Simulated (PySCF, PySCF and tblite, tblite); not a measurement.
# C5H11N: a scan of pseudorotation, part 2 of 4

PySCF and tblite. Atoms count from 0. Earlier steps stand in the parts before.

## Step 8: Shieldings, coordinate held at 288: PBE0/pcSseg-1

What the job is given:

```
{"job": {"kind": "nmr", "xc": "PBE0", "basis": "pcSseg-1", "every": 2, "pop": false}, "charge": 0, "multiplicity": 1}
C      1.955588     0.571482     0.028264
C      0.440678     0.543714     0.145962
C     -0.269444    -0.037783    -1.078142
C     -1.640853    -0.432104    -0.527224
N     -1.416121    -0.805411     0.871200
C     -0.070258    -0.385872     1.256343
H      2.401889     0.938394     0.949979
H      2.262692     1.223302    -0.786559
H      2.339878    -0.427831    -0.165284
H      0.072071     1.560020     0.326288
H      0.265991    -0.923119    -1.422119
H     -0.347542     0.668865    -1.902396
H     -2.340661     0.408600    -0.618715
H     -2.068744    -1.284927    -1.062576
H     -2.120227    -0.393635     1.470175
H      0.564311    -1.279986     1.302891
H     -0.056825     0.087273     2.239742
```

The log of the run:

```text
coarse grid: 13312 points
cycle   1  E = -251.4800685096  dE =  6.337e-01  |g| = 4.030e-01  |ddm| = 3.495e+00
cycle   2  E = -251.4718492568  dE =  8.219e-03  |g| = 4.604e-01  |ddm| = 8.423e-01
cycle   3  E = -251.5234396357  dE = -5.159e-02  |g| = 4.578e-02  |ddm| = 4.563e-01
cycle   4  E = -251.5237813178  dE = -3.417e-04  |g| = 1.808e-02  |ddm| = 4.617e-02
cycle   5  E = -251.5238472571  dE = -6.594e-05  |g| = 5.543e-03  |ddm| = 1.891e-02
cycle   6  E = -251.5238538161  dE = -6.559e-06  |g| = 1.026e-03  |ddm| = 5.614e-03
final grid: 126128 points
cycle   7  E = -251.5595635614  dE = -4.032e-05  |g| = 9.009e-03  |ddm| = 3.215e-02
cycle   8  E = -251.5595545326  dE =  9.029e-06  |g| = 1.093e-02  |ddm| = 1.787e-02
cycle   9  E = -251.5595846621  dE = -3.013e-05  |g| = 5.716e-04  |ddm| = 9.910e-03
cycle  10  E = -251.5595847266  dE = -6.456e-08  |g| = 1.851e-04  |ddm| = 6.218e-04
cycle  11  E = -251.5595847344  dE = -7.763e-09  |g| = 3.682e-05  |ddm| = 1.530e-04
cycle  12  E = -251.5595847347  dE = -3.035e-10  |g| = 4.990e-06  |ddm| = 4.128e-05
converged SCF energy = -251.5595847347

GIAO shielding tensors (ppm)
atom      isotropic    diamagn.    paramagn.     s11        s22        s33       span
  0 C      167.666     245.185     -77.519    150.272    165.112    187.614     37.342
  1 C      147.753     248.119    -100.367    128.238    154.420    160.601     32.364
  2 C      148.275     248.735    -100.459    121.144    150.638    173.043     51.899
  3 C      135.441     244.355    -108.914     99.407    137.978    168.938     69.532
  4 N      226.135     320.487     -94.352    149.500    236.906    291.999    142.499
  5 C      127.543     245.168    -117.626     91.045    131.909    159.674     68.629
  6 H       30.533      28.935       1.598     25.689     28.070     37.841     12.152
  7 H       30.366      29.079       1.287     25.852     27.951     37.294     11.443
  8 H       31.118      29.855       1.262     27.142     29.234     36.976      9.835
  9 H       29.935      32.548      -2.613     26.537     27.826     35.442      8.905
 10 H       30.378      31.770      -1.392     25.760     29.421     35.953     10.194
 11 H       29.863      31.131      -1.268     25.980     27.571     36.039     10.059
 12 H       28.562      30.258      -1.696     23.503     26.967     35.217     11.714
 13 H       28.313      28.527      -0.214     23.207     26.556     35.176     11.970
 14 H       31.090      32.557      -1.467     21.158     29.985     42.126     20.969
 15 H       29.077      30.709      -1.633     23.283     29.159     34.788     11.506
 16 H       28.559      30.685      -2.126     24.391     27.804     33.483      9.091
```

Wall time 12 s (1 thread of Intel Xeon 6975P-C, shared host); peak memory 0.74 GiB.

This run: HOMO -6.03 eV, LUMO 1.25 eV; dipole 1.39 D.

## Step 9: Shieldings, coordinate held at 36: PBE0/pcSseg-1

What the job is given:

```
{"job": {"kind": "nmr", "xc": "PBE0", "basis": "pcSseg-1", "every": 2, "pop": false}, "charge": 0, "multiplicity": 1}
C      1.875753     0.061134    -0.030465
C      0.515101     0.726253     0.143735
C     -0.417655     0.421958    -1.045899
C     -1.422953    -0.613847    -0.514090
N     -0.847464    -1.056787     0.744230
C     -0.238004     0.119264     1.332630
H      2.515257     0.268409     0.825015
H      2.370218     0.429943    -0.926769
H      1.745161    -1.014217    -0.114288
H      0.651470     1.802329     0.275028
H      0.152112     0.021592    -1.882173
H     -0.932953     1.319581    -1.386109
H     -2.412142    -0.143526    -0.384292
H     -1.538907    -1.469687    -1.182891
H     -1.534360    -1.490627     1.351064
H      0.425497    -0.170604     2.148612
H     -0.978533     0.841017     1.720419
```

The log of the run:

```text
coarse grid: 13312 points
cycle   1  E = -251.4795891252  dE =  6.465e-01  |g| = 4.100e-01  |ddm| = 3.502e+00
cycle   2  E = -251.4635907837  dE =  1.600e-02  |g| = 5.000e-01  |ddm| = 8.720e-01
cycle   3  E = -251.5242006337  dE = -6.061e-02  |g| = 4.843e-02  |ddm| = 4.981e-01
cycle   4  E = -251.5245803645  dE = -3.797e-04  |g| = 1.997e-02  |ddm| = 4.971e-02
cycle   5  E = -251.5246614532  dE = -8.109e-05  |g| = 5.576e-03  |ddm| = 1.878e-02
cycle   6  E = -251.5246678045  dE = -6.351e-06  |g| = 1.055e-03  |ddm| = 4.992e-03
final grid: 126128 points
cycle   7  E = -251.5603798938  dE = -3.728e-05  |g| = 9.389e-03  |ddm| = 2.774e-02
cycle   8  E = -251.5603670392  dE =  1.285e-05  |g| = 1.198e-02  |ddm| = 1.886e-02
cycle   9  E = -251.5604025457  dE = -3.551e-05  |g| = 6.477e-04  |ddm| = 1.080e-02
cycle  10  E = -251.5604026237  dE = -7.800e-08  |g| = 2.321e-04  |ddm| = 6.725e-04
cycle  11  E = -251.5604026345  dE = -1.081e-08  |g| = 5.307e-05  |ddm| = 2.001e-04
cycle  12  E = -251.5604026350  dE = -5.143e-10  |g| = 1.748e-05  |ddm| = 5.607e-05
converged SCF energy = -251.5604026350

GIAO shielding tensors (ppm)
atom      isotropic    diamagn.    paramagn.     s11        s22        s33       span
  0 C      161.866     246.749     -84.883    135.079    162.933    187.585     52.506
  1 C      151.379     245.920     -94.541    130.961    159.447    163.729     32.768
  2 C      153.244     247.777     -94.533    128.109    155.411    176.212     48.103
  3 C      137.389     244.172    -106.783    108.944    129.974    173.249     64.304
  4 N      212.749     318.319    -105.570    154.638    207.477    276.133    121.495
  5 C      129.312     246.900    -117.588    107.515    128.066    152.354     44.839
  6 H       30.769      29.480       1.290     25.898     28.020     38.390     12.492
  7 H       30.881      29.641       1.240     26.221     28.730     37.691     11.469
  8 H       30.143      29.974       0.170     25.513     30.023     34.894      9.381
  9 H       29.694      31.689      -1.995     25.490     27.374     36.217     10.727
 10 H       30.393      31.078      -0.685     25.790     29.118     36.270     10.480
 11 H       29.839      30.661      -0.822     25.172     27.681     36.665     11.493
 12 H       28.845      29.461      -0.615     22.885     27.534     36.117     13.233
 13 H       28.310      28.841      -0.531     24.093     25.879     34.957     10.864
 14 H       31.374      31.562      -0.188     21.906     29.551     42.664     20.758
 15 H       28.914      30.716      -1.802     25.212     26.718     34.812      9.600
 16 H       28.857      30.784      -1.928     23.595     27.278     35.696     12.101
```

Run time: 12 s. Hardware: 1 thread of Intel Xeon 6975P-C, shared host; peak memory 0.74 GiB.

In short: HOMO -6.24 eV, LUMO 1.33 eV; dipole 1.03 D.

## Step 10: Shieldings, coordinate held at 108: PBE0/pcSseg-1

What the job is given:

```
{"job": {"kind": "nmr", "xc": "PBE0", "basis": "pcSseg-1", "every": 2, "pop": false}, "charge": 0, "multiplicity": 1}
C      1.799148    -0.056493    -0.133567
C      0.519751     0.720360     0.158785
C     -0.525729     0.537378    -0.944647
C     -1.186104    -0.789299    -0.560075
N     -1.117994    -0.875311     0.897782
C     -0.214759     0.167112     1.389065
H      2.521007     0.088481     0.667289
H      2.246455     0.285282    -1.064775
H      1.586867    -1.118530    -0.215614
H      0.769384     1.775148     0.300206
H     -0.088581     0.513745    -1.940696
H     -1.256986     1.347312    -0.902628
H     -2.212401    -0.866931    -0.923915
H     -0.617836    -1.627993    -0.979071
H     -2.033732    -0.781498     1.317740
H      0.481108    -0.270939     2.110455
H     -0.760240     0.974846     1.894734
```

The log of the run:

```text
coarse grid: 13312 points
cycle   1  E = -251.4774592828  dE =  6.351e-01  |g| = 4.076e-01  |ddm| = 3.475e+00
cycle   2  E = -251.4652427648  dE =  1.222e-02  |g| = 4.823e-01  |ddm| = 8.525e-01
cycle   3  E = -251.5214865761  dE = -5.624e-02  |g| = 4.865e-02  |ddm| = 4.770e-01
cycle   4  E = -251.5218873489  dE = -4.008e-04  |g| = 1.707e-02  |ddm| = 4.891e-02
cycle   5  E = -251.5219438048  dE = -5.646e-05  |g| = 6.173e-03  |ddm| = 1.820e-02
cycle   6  E = -251.5219518816  dE = -8.077e-06  |g| = 9.674e-04  |ddm| = 5.685e-03
final grid: 126128 points
cycle   7  E = -251.5581921990  dE = -4.890e-05  |g| = 9.616e-03  |ddm| = 3.515e-02
cycle   8  E = -251.5581799568  dE =  1.224e-05  |g| = 1.205e-02  |ddm| = 1.900e-02
cycle   9  E = -251.5582159767  dE = -3.602e-05  |g| = 6.035e-04  |ddm| = 1.083e-02
cycle  10  E = -251.5582160477  dE = -7.100e-08  |g| = 1.905e-04  |ddm| = 7.011e-04
cycle  11  E = -251.5582160550  dE = -7.230e-09  |g| = 6.198e-05  |ddm| = 1.815e-04
cycle  12  E = -251.5582160557  dE = -7.639e-10  |g| = 1.496e-05  |ddm| = 6.189e-05
converged SCF energy = -251.5582160557

GIAO shielding tensors (ppm)
atom      isotropic    diamagn.    paramagn.     s11        s22        s33       span
  0 C      165.029     247.218     -82.188    139.110    168.331    187.648     48.538
  1 C      149.337     247.479     -98.142    127.244    159.036    161.731     34.486
  2 C      149.458     248.111     -98.653    127.432    154.432    166.509     39.077
  3 C      137.745     244.164    -106.419    100.581    137.139    175.515     74.934
  4 N      229.740     318.772     -89.032    152.197    242.136    294.887    142.690
  5 C      129.810     244.619    -114.809     98.394    136.650    154.386     55.992
  6 H       30.657      29.579       1.078     26.041     27.991     37.939     11.898
  7 H       30.814      29.868       0.946     25.899     28.504     38.040     12.141
  8 H       30.424      30.303       0.121     25.622     29.955     35.695     10.073
  9 H       29.505      31.913      -2.407     25.071     27.379     36.066     10.995
 10 H       30.402      31.152      -0.750     26.400     28.228     36.578     10.178
 11 H       30.009      31.151      -1.142     25.175     27.596     37.257     12.083
 12 H       28.621      29.311      -0.690     24.057     26.913     34.894     10.837
 13 H       28.421      29.655      -1.233     23.873     26.360     35.031     11.157
 14 H       31.188      32.071      -0.883     20.801     30.019     42.744     21.943
 15 H       28.747      29.989      -1.242     24.362     27.395     34.484     10.122
 16 H       28.421      30.797      -2.377     23.190     27.163     34.909     11.719
```

It took 12 s on 1 thread of Intel Xeon 6975P-C, shared host; peak memory 0.75 GiB.

In short: HOMO -6.06 eV, LUMO 1.19 eV; dipole 1.33 D.

## Step 11: Shieldings, coordinate held at 180.1: PBE0/pcSseg-1

What the job is given:

```
{"job": {"kind": "nmr", "xc": "PBE0", "basis": "pcSseg-1", "every": 2, "pop": false}, "charge": 0, "multiplicity": 1}
C      1.895552     0.230344    -0.110864
C      0.458882     0.658652     0.159276
C     -0.491370     0.320320    -1.006106
C     -1.354975    -0.823486    -0.447753
N     -1.481836    -0.560277     0.976691
C     -0.155455    -0.104371     1.365558
H      2.516628     0.414386     0.763594
H      2.309561     0.787672    -0.948766
H      1.938291    -0.830691    -0.347180
H      0.448467     1.734963     0.354408
H      0.048692     0.026183    -1.903650
H     -1.122733     1.176097    -1.251698
H     -2.333825    -0.899001    -0.919983
H     -0.835218    -1.779509    -0.561683
H     -2.150105     0.194208     1.112424
H      0.447148    -0.993335     1.578125
H     -0.203779     0.501142     2.269958
```

The log of the run:

```text
coarse grid: 13312 points
cycle   1  E = -251.4806997800  dE =  6.263e-01  |g| = 3.983e-01  |ddm| = 3.494e+00
cycle   2  E = -251.4744643103  dE =  6.235e-03  |g| = 4.465e-01  |ddm| = 8.230e-01
cycle   3  E = -251.5233368191  dE = -4.887e-02  |g| = 4.668e-02  |ddm| = 4.473e-01
cycle   4  E = -251.5237096098  dE = -3.728e-04  |g| = 1.579e-02  |ddm| = 4.649e-02
cycle   5  E = -251.5237565117  dE = -4.690e-05  |g| = 6.271e-03  |ddm| = 1.824e-02
cycle   6  E = -251.5237650011  dE = -8.489e-06  |g| = 1.008e-03  |ddm| = 5.952e-03
final grid: 126128 points
cycle   7  E = -251.5600150751  dE = -3.864e-05  |g| = 9.134e-03  |ddm| = 2.791e-02
cycle   8  E = -251.5600053004  dE =  9.775e-06  |g| = 1.119e-02  |ddm| = 1.820e-02
cycle   9  E = -251.5600366122  dE = -3.131e-05  |g| = 5.304e-04  |ddm| = 1.009e-02
cycle  10  E = -251.5600366672  dE = -5.505e-08  |g| = 1.708e-04  |ddm| = 6.051e-04
cycle  11  E = -251.5600366737  dE = -6.440e-09  |g| = 4.346e-05  |ddm| = 1.469e-04
cycle  12  E = -251.5600366741  dE = -4.113e-10  |g| = 9.748e-06  |ddm| = 4.693e-05
converged SCF energy = -251.5600366741

GIAO shielding tensors (ppm)
atom      isotropic    diamagn.    paramagn.     s11        s22        s33       span
  0 C      164.215     246.478     -82.263    150.910    158.023    183.711     32.801
  1 C      150.924     248.838     -97.913    122.079    163.576    167.118     45.040
  2 C      147.036     248.762    -101.726    117.791    158.747    164.569     46.779
  3 C      135.154     246.374    -111.220     96.483    138.434    170.546     74.063
  4 N      197.630     320.222    -122.592    155.464    208.087    229.341     73.878
  5 C      125.928     246.111    -120.183     85.183    133.693    158.908     73.725
  6 H       30.753      29.437       1.316     25.893     28.355     38.011     12.118
  7 H       30.431      29.543       0.887     25.642     27.903     37.747     12.106
  8 H       30.986      30.516       0.470     26.958     29.858     36.142      9.183
  9 H       29.755      32.708      -2.953     26.192     27.166     35.907      9.715
 10 H       30.485      31.753      -1.268     26.137     29.024     36.294     10.156
 11 H       30.121      31.786      -1.665     25.173     28.124     37.066     11.893
 12 H       28.696      29.482      -0.786     23.834     26.804     35.448     11.614
 13 H       29.115      30.138      -1.023     24.132     27.533     35.681     11.549
 14 H       31.006      33.042      -2.036     23.022     29.110     40.885     17.864
 15 H       29.453      30.663      -1.210     23.693     29.781     34.885     11.192
 16 H       28.365      30.461      -2.096     24.044     27.357     33.695      9.651
```

It took 12 s on 1 thread of Intel Xeon 6975P-C, shared host; peak memory 0.75 GiB.

In short: HOMO -6.46 eV, LUMO 1.22 eV; dipole 1.37 D.

## Step 12: Shieldings, coordinate held at 251.9: PBE0/pcSseg-1

What the job is given:

```
{"job": {"kind": "nmr", "xc": "PBE0", "basis": "pcSseg-1", "every": 2, "pop": false}, "charge": 0, "multiplicity": 1}
C      1.954590     0.544708     0.038664
C      0.441654     0.543430     0.178455
C     -0.294209     0.034320    -1.065510
C     -1.622165    -0.530371    -0.516941
N     -1.496646    -0.627005     0.941581
C     -0.087416    -0.424969     1.247867
H      2.422667     0.877713     0.962447
H      2.261404     1.212616    -0.763412
H      2.315879    -0.456133    -0.188482
H      0.098081     1.556277     0.418455
H      0.289392    -0.759019    -1.532788
H     -0.459236     0.819330    -1.801902
H     -2.473417     0.095608    -0.789556
H     -1.805929    -1.533740    -0.913559
H     -2.039801     0.110846     1.378223
H      0.422979    -1.389511     1.151938
H      0.042955    -0.062997     2.267289
```

The log of the run:

```text
coarse grid: 13312 points
cycle   1  E = -251.4820892919  dE =  6.265e-01  |g| = 3.988e-01  |ddm| = 3.492e+00
cycle   2  E = -251.4762155403  dE =  5.874e-03  |g| = 4.454e-01  |ddm| = 8.388e-01
cycle   3  E = -251.5247920933  dE = -4.858e-02  |g| = 4.580e-02  |ddm| = 4.491e-01
cycle   4  E = -251.5251412655  dE = -3.492e-04  |g| = 1.696e-02  |ddm| = 4.594e-02
cycle   5  E = -251.5251977493  dE = -5.648e-05  |g| = 5.861e-03  |ddm| = 1.912e-02
cycle   6  E = -251.5252051308  dE = -7.382e-06  |g| = 1.052e-03  |ddm| = 5.994e-03
final grid: 126128 points
cycle   7  E = -251.5599830892  dE = -4.178e-05  |g| = 8.997e-03  |ddm| = 3.112e-02
cycle   8  E = -251.5599741549  dE =  8.934e-06  |g| = 1.090e-02  |ddm| = 1.776e-02
cycle   9  E = -251.5600040671  dE = -2.991e-05  |g| = 5.499e-04  |ddm| = 9.879e-03
cycle  10  E = -251.5600041269  dE = -5.977e-08  |g| = 1.859e-04  |ddm| = 6.135e-04
cycle  11  E = -251.5600041346  dE = -7.729e-09  |g| = 4.143e-05  |ddm| = 1.568e-04
cycle  12  E = -251.5600041350  dE = -3.532e-10  |g| = 1.222e-05  |ddm| = 4.784e-05
converged SCF energy = -251.5600041350

GIAO shielding tensors (ppm)
atom      isotropic    diamagn.    paramagn.     s11        s22        s33       span
  0 C      168.477     245.497     -77.020    151.275    166.561    187.596     36.321
  1 C      145.377     248.076    -102.699    124.922    148.208    163.000     38.078
  2 C      148.917     249.523    -100.606    117.018    154.743    174.990     57.971
  3 C      136.657     244.466    -107.810     93.310    142.953    173.707     80.397
  4 N      213.522     320.688    -107.166    154.297    231.174    255.095    100.799
  5 C      126.186     246.498    -120.312     88.845    133.653    156.060     67.215
  6 H       30.497      29.133       1.364     25.651     28.043     37.796     12.145
  7 H       30.316      29.194       1.122     25.574     28.037     37.336     11.762
  8 H       31.138      30.028       1.110     27.183     29.247     36.985      9.802
  9 H       30.222      32.859      -2.637     26.713     28.269     35.685      8.972
 10 H       30.578      32.153      -1.576     25.744     29.866     36.123     10.379
 11 H       29.805      31.457      -1.652     25.690     27.858     35.867     10.177
 12 H       28.650      29.843      -1.193     23.650     27.212     35.089     11.439
 13 H       28.404      28.899      -0.494     22.705     27.199     35.308     12.603
 14 H       30.813      33.168      -2.355     21.952     29.380     41.106     19.154
 15 H       29.517      30.974      -1.457     24.007     29.406     35.139     11.132
 16 H       28.720      30.744      -2.025     24.336     27.736     34.087      9.751
```

It took 12 s on 1 thread of Intel Xeon 6975P-C, shared host; peak memory 0.74 GiB.

In short: HOMO -6.27 eV, LUMO 1.21 eV; dipole 1.45 D.

## Step 13: Shieldings, coordinate held at 324: PBE0/pcSseg-1

What the job is given:

```
{"job": {"kind": "nmr", "xc": "PBE0", "basis": "pcSseg-1", "every": 2, "pop": false}, "charge": 0, "multiplicity": 1}
C      1.966580     0.498419     0.008716
C      0.451780     0.562172     0.127897
C     -0.280622    -0.003684    -1.093006
C     -1.638277    -0.379845    -0.513230
N     -1.280438    -0.979120     0.760920
C     -0.107464    -0.283636     1.288129
H      2.437156     0.885892     0.909601
H      2.303623     1.093059    -0.837526
H      2.292487    -0.528785    -0.138434
H      0.150856     1.605923     0.268005
H      0.227466    -0.902293    -1.443050
H     -0.352597     0.708707    -1.912332
H     -2.267285     0.521478    -0.411406
H     -2.177097    -1.109027    -1.123080
H     -2.053744    -0.991882     1.414220
H      0.622462    -1.036863     1.605741
H     -0.337845     0.345882     2.156212
```

The log of the run:

```text
coarse grid: 13312 points
cycle   1  E = -251.4799465027  dE =  6.425e-01  |g| = 4.064e-01  |ddm| = 3.500e+00
cycle   2  E = -251.4687085858  dE =  1.124e-02  |g| = 4.769e-01  |ddm| = 8.459e-01
cycle   3  E = -251.5238854043  dE = -5.518e-02  |g| = 4.645e-02  |ddm| = 4.670e-01
cycle   4  E = -251.5242310732  dE = -3.457e-04  |g| = 1.948e-02  |ddm| = 4.745e-02
cycle   5  E = -251.5243090037  dE = -7.793e-05  |g| = 5.258e-03  |ddm| = 1.885e-02
cycle   6  E = -251.5243147777  dE = -5.774e-06  |g| = 1.043e-03  |ddm| = 5.154e-03
final grid: 126128 points
cycle   7  E = -251.5600315932  dE = -4.060e-05  |g| = 9.107e-03  |ddm| = 3.126e-02
cycle   8  E = -251.5600215909  dE =  1.000e-05  |g| = 1.121e-02  |ddm| = 1.818e-02
cycle   9  E = -251.5600530862  dE = -3.150e-05  |g| = 6.088e-04  |ddm| = 1.016e-02
cycle  10  E = -251.5600531584  dE = -7.212e-08  |g| = 1.994e-04  |ddm| = 6.173e-04
cycle  11  E = -251.5600531669  dE = -8.559e-09  |g| = 4.571e-05  |ddm| = 1.751e-04
cycle  12  E = -251.5600531673  dE = -3.955e-10  |g| = 1.591e-05  |ddm| = 5.413e-05
converged SCF energy = -251.5600531673

GIAO shielding tensors (ppm)
atom      isotropic    diamagn.    paramagn.     s11        s22        s33       span
  0 C      165.148     245.069     -79.922    148.714    161.044    185.685     36.971
  1 C      149.811     248.170     -98.359    127.820    156.088    165.526     37.706
  2 C      148.178     247.319     -99.142    125.629    150.967    167.936     42.307
  3 C      134.223     245.879    -111.657    106.310    133.390    162.968     56.658
  4 N      220.345     319.827     -99.482    148.900    215.682    296.452    147.552
  5 C      130.573     244.376    -113.803     98.452    129.827    163.440     64.988
  6 H       30.481      28.855       1.625     25.776     27.976     37.690     11.914
  7 H       30.411      29.035       1.376     25.880     28.000     37.352     11.471
  8 H       30.999      29.804       1.194     27.060     29.238     36.698      9.639
  9 H       29.710      32.363      -2.653     26.202     27.568     35.361      9.158
 10 H       30.327      31.279      -0.952     25.928     29.077     35.977     10.049
 11 H       29.975      30.799      -0.824     26.151     27.577     36.197     10.045
 12 H       28.635      30.363      -1.727     23.816     26.711     35.379     11.564
 13 H       28.446      28.783      -0.337     23.860     26.132     35.346     11.486
 14 H       31.355      31.792      -0.437     21.318     30.104     42.644     21.326
 15 H       28.932      30.444      -1.513     23.810     28.464     34.521     10.711
 16 H       28.434      30.560      -2.127     23.906     27.589     33.805      9.899
```

It took 12 s on 1 thread of Intel Xeon 6975P-C, shared host; peak memory 0.75 GiB.

This run: HOMO -6.03 eV, LUMO 1.33 eV; dipole 1.16 D.

(Continued in part 3 of 4.)
